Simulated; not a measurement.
# LO phonon frequency at L of zinc-blende BAs at several levels of theory

No measured value is used here.

| level (code) | value (cm⁻¹) | cell (Å³/atom) |
|---|---|---|
| LDA | 713 | 13.25 |
| PBE | … | 13.90 |
| PBE-D3(BJ) | 707 | 13.52 |
| r²SCAN | 706 | 13.68 |

Question: Fill in the missing entries.

Answer: 
- PBE, value (cm⁻¹): 684

PBE-D3(BJ): the dispersion coefficients are held fixed in the derivatives. Each level is taken at its own relaxed cell. Cutoffs and k meshes differ between the levels. The program's density-functional and Hartree–Fock values are scalar-relativistic unless marked +SOC, with PAW data made under PBE.
